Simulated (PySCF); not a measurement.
C3H8FN.
Numbering: `[CH3:1][C@H:2]([NH2:3])[CH2:4][F:5]` (hydrogens: H6, H7, H8 on C1; H9 on C2; H10, H11 on N3; H12, H13 on C4)

The dihedral N3–C2–C4–F5 (about C2–C4) is held at set values while the rest relaxes with GFN2-xTB, each point from its own start; single points follow at PBE0/pcSseg-1 (PySCF, gas phase, no added dispersion term).

Q: Give the torsional profile, with energies above the lowest point.

A: 
| dihedral (°) | PBE0/pcSseg-1 (kJ/mol) | GFN2-xTB (kJ/mol) | dipole (D) | N3···F5 (Å) | C2–C4 (Å) | N3–C2–C4 (°) | C2–C4–F5 (°) | HOMO (eV) | LUMO (eV) |
| --- | --- | --- | --- | --- | --- | --- | --- | --- | --- |
| 0 | 30.4 | 20.3 | 2.56 | 2.55 | 1.548 | 109.6 | 112.1 | -6.72 | 1.27 |
| 30 | 21.6 | 14.1 | 2.88 | 2.62 | 1.538 | 109.4 | 111.9 | -6.77 | 1.26 |
| 60 | 11.3 | 6.6 | 3.07 | 2.83 | 1.530 | 109.2 | 111.3 | -6.85 | 1.22 |
| 90 | 16.8 | 6.8 | 3.02 | 3.12 | 1.534 | 109.0 | 110.8 | -6.91 | 1.21 |
| 120 | 21.4 | 6.8 | 2.80 | 3.39 | 1.537 | 108.7 | 110.8 | -6.99 | 1.20 |
| 150 | 9.8 | 1.2 | 2.47 | 3.57 | 1.533 | 108.2 | 110.4 | -7.06 | 1.22 |
| 180 | 2.2 | 0.0 | 2.04 | 3.62 | 1.531 | 107.2 | 110.9 | -7.06 | 1.30 |
| 210 | 11.0 | 7.5 | 1.71 | 3.58 | 1.539 | 107.0 | 112.2 | -7.02 | 1.34 |
| 240 | 18.3 | 10.6 | 1.54 | 3.41 | 1.543 | 107.9 | 112.5 | -6.97 | 1.27 |
| 270 | 7.1 | 3.6 | 1.56 | 3.13 | 1.534 | 108.5 | 111.6 | -6.95 | 1.25 |
| 300 | 0.0 | 1.0 | 1.82 | 2.80 | 1.530 | 108.2 | 110.5 | -6.88 | 1.30 |
| 330 | 16.3 | 12.3 | 2.21 | 2.62 | 1.541 | 109.2 | 111.5 | -6.76 | 1.28 |

Each energy column counts from its own lowest point; dipole and orbital energies are those of PBE0/pcSseg-1.

Q: Where are the low and high points of the PBE0/pcSseg-1 curve on this grid?

A: Below both neighbours: 60° (synclinal, 11.3), 180° (antiperiplanar, 2.2), 300° (synclinal, 0.0). Above both neighbours: 0° (30.4), 120° (21.4), 240° (18.3) kJ/mol. The highest point lies 30.4 kJ/mol above the lowest; in GFN2-xTB the span is 20.3, with the lowest point at 180°. The points were relaxed apart, so other rotors need not follow one smooth path.

Q: How much does C2–C4 change along the scan?

A: From 1.530 Å (at 60° and 300°) to 1.548 Å (at 0°).

Q: What dipole would a 298 K Boltzmann average over these twelve points give?

A: With weights exp(−E/RT), √⟨μ²⟩ = 1.89 D, against 1.82 D at 300°. Weights in order of angle: 0, 0, 1, 0, 0, 1, 27, 1, 0, 4, 66, 0 %.

Cost: 10 timed runs behind this (PBE0/pcSseg-1 NMR shielding; inputs of 13 atoms) took 6.8 to 17 s of wall time each (median 8.9 s), on one thread (processor not recorded).
